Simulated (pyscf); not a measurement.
Optimised with ωB97X-D3(BJ)/def2-SVP in PySCF.

Problem. Cl–Ta(Cl)(Cl)(Cl)–Cl (SMILES [Cl][Ta]([Cl])([Cl])([Cl])[Cl]) + HF (SMILES F) → HCl (SMILES Cl) + F–Ta(Cl)(Cl)(Cl)–Cl (SMILES [F][Ta]([Cl])([Cl])([Cl])[Cl])
Surface: singlet. Broken: Cl–Ta, F–H. Formed: Cl–H, F–Ta. Give ΔE‡ and ΔE from ωB97M-D3(BJ)/def2-TZVP, relative to the separated reactants.

Solution. ΔE‡ = 0.5 kcal/mol, ΔE = -8.8 kcal/mol. Zero-point energy shifts the barrier by -0.9 kcal/mol. It is a four-centre exchange, with an imaginary mode of 704i cm⁻¹. On the reactant side the descent ends in an adduct with a F–Ta contact, 8.6 kcal/mol under the separated species and 8.6 kcal/mol under the saddle at ωB97X-D3(BJ)/def2-TZVP. On the product side the descent ends in an adduct with a Cl–Ta contact, 7.8 kcal/mol under the separated species and 12.4 kcal/mol under the saddle at ωB97X-D3(BJ)/def2-TZVP. What is counted as formed (F–Ta) is already present as a longer contact in the reactant adduct; forming that adduct is a step of its own. What is counted as broken (Cl–Ta) persists as a longer contact in the product adduct; parting that adduct is a step of its own. This is the saddle that the search found; another between the same sides may lie lower. Elements past Kr carry the def2 core potentials, without spin-orbit coupling.
